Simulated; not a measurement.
Results of PBEsol (plane waves, PAW) for rutile PbO2.

Numerical settings: plane-wave cutoff 520 eV, 12×12×16 k mesh (along the axes of the cell as run), Fermi–Dirac smearing 0.05 eV, scalar-relativistic PAW data made under PBE.

Cell (measured lattice):

PbO2 is modelled in the tetragonal space group P4₂/mnm (No. 136), the rutile structure, Pearson symbol tP6. Lattice parameters: a = 4.958 Å, b = 4.958 Å, c = 3.388 Å, α = 90.00°, β = 90.00°, γ = 90.00°. Pb on 2a is coordinated by 6 O at 2.153–2.168 Å (octahedral). O on 4f is coordinated by 3 Pb at 2.153–2.168 Å (trigonal planar). (Neighbours: up to the widest gap in distance over summed covalent radii, below 1.35, at either atom; cation-cation and far metal-metal contacts left out.)

Q: Give the computed direct gap at Γ.

A: 
- direct gap at Γ = 0.67 eV

Note: the cell is held at the measured lattice (pressure 3.4 GPa); the atoms in it are relaxed under PBEsol.

The value at Γ isn't the band gap: away from Γ the same two bands come within 0.015 eV of each other on this k mesh, and they may touch or cross between its points. Spin–orbit coupling is not included.
